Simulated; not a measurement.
CH4FN, SMILES NCF, the interaction energy of a dimer with the counterpoise correction

Program: an electronic-structure code, Python API.

`dimer_ch4fn.py`:
```python
"""Interaction energy of two CH4FN molecules, with the counterpoise correction."""

import dft as az

FIRST = [
    ("N", (-0.4405, -0.1727, -0.7792)),
    ("C", (0.4467, -0.1284, 0.3049)),
    ("F", (-0.0949, 0.7018, 1.2337)),
    ("H", (-1.3172, -0.3887, -0.4071)),
    ("H", (-0.6129, 0.8366, -1.0887)),
    ("H", (0.5651, -1.1072, 0.7358)),
    ("H", (1.4534, 0.2585, 0.0005)),
]
SECOND = [
    ("N", (-1.3049, -0.4599, -3.7121)),
    ("C", (-2.5329, 0.2157, -3.7047)),
    ("F", (-2.444, 1.2006, -2.7733)),
    ("H", (-0.6161, 0.2248, -3.8135)),
    ("H", (-1.1099, -0.7732, -2.7081)),
    ("H", (-2.7257, 0.6585, -4.6662)),
    ("H", (-3.3807, -0.4691, -3.4437)),
]

def energy(atoms, ghosts=()):
    molecule = az.Crystal.molecule()
    for symbol, xyz in atoms:
        molecule = molecule.atom(symbol, xyz)
    calc = (
        molecule.calculation()
        .basis(gaussian="def2-SVPD")
        .correlation("MP2")
    )
    deck = calc.input()
    if ghosts:
        deck = deck.set(az.key.basis.gaussian.ghost_atoms, [{"symbol": s, "position_ang": list(xyz)} for s, xyz in ghosts])
    return az.Session.from_dict(deck).plan().execute().report["free_energy_ev"]

# ghost atoms carry the functions of the partner
both = energy(FIRST + SECOND)
alone = energy(FIRST) + energy(SECOND)
ghosted = energy(FIRST, SECOND) + energy(SECOND, FIRST)
print(f"dimer {both:.6f} eV")
print(f"interaction, uncorrected   {96.485332 * (both - alone):8.3f} kJ/mol")
print(f"interaction, counterpoise  {96.485332 * (both - ghosted):8.3f} kJ/mol")
print(f"basis-set superposition    {96.485332 * (alone - ghosted):8.3f} kJ/mol")
```

`python dimer_ch4fn.py` gives:
```text
dimer -10583.216953 eV
interaction, uncorrected    -20.270 kJ/mol
interaction, counterpoise    -8.681 kJ/mol
basis-set superposition      11.589 kJ/mol
```


Reading the output:
- Total energies depend on the basis set; only differences at equal settings carry meaning.
- The dimer is a generated trial pose of unrelaxed monomers, not a minimum, so the figure is no binding energy, and the basis set is small.
- It ran for 20 s on 1 thread of Arm Neoverse V2 (shared host), peak memory 0.55 GiB.

(Lines on the test bed's own set-up are left out of the output.)
